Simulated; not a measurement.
The gradient vanishes at this geometry of CHN (charge +1), linear H–C–N, reached from a start meant as [hydrogen isocyanide]+ but with the positions of C and N exchanged.

```xyz
3

C     -0.0267    -0.0045     0.0000
N      1.1315     0.1942     0.0000
H     -1.1049    -0.1897     0.0000
```
Charge +1, spin multiplicity 2.

Minimum or saddle, according to frozen-core full CI/6-31G, unrestricted?

Saddle of order 2, 548i, 548i cm⁻¹. Vibrational wavenumbers (cm⁻¹): 548i, 548i, 2052, 3258. The degenerate pair of bends and the short C–N bond point to the ²Σ⁺ state of HCN⁺, not to ²Π, which is the ion's ground state in experiment. The lowest imaginary mode moves mainly H3. Stepping along it and relaxing lowers the energy by 0.053 eV: the bonds are kept (that point against this one: C–N 1.22 against 1.18 Å; sorted bond angles differing by up to 24°, perhaps another electronic state), and the point group is then Cs (minimum). Another start of this set ends 1.30 eV lower than the final point (the intended structure, bonds C1–N2, N2–H3; C∞v). Full CI is exact only within this basis and frozen core, and gives the lowest state of the symmetry of its starting determinant.
